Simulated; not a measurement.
We consider chalcopyrite CdGeAs₂, described by BLYP (PAW).

Numerical settings: plane-wave cutoff 520 eV, 8×8×8 k mesh, Fermi–Dirac smearing 0.01 eV, scalar-relativistic PAW data made under PBE.

Response to compression and expansion:

Shape and atoms are relaxed at each volume.

```csv
V (Å³/atom),P (GPa),c (Å),a (Å)
26.896,1.95,11.602,6.090
27.456,0.92,11.691,6.130
28.017,0.01,11.778,6.169
28.577,-0.80,11.864,6.208
29.137,-1.52,11.947,6.247
```

Note: the relaxed cell's volume is over a tenth larger than the published one; BLYP is known to overestimate the volumes of such semiconductors.
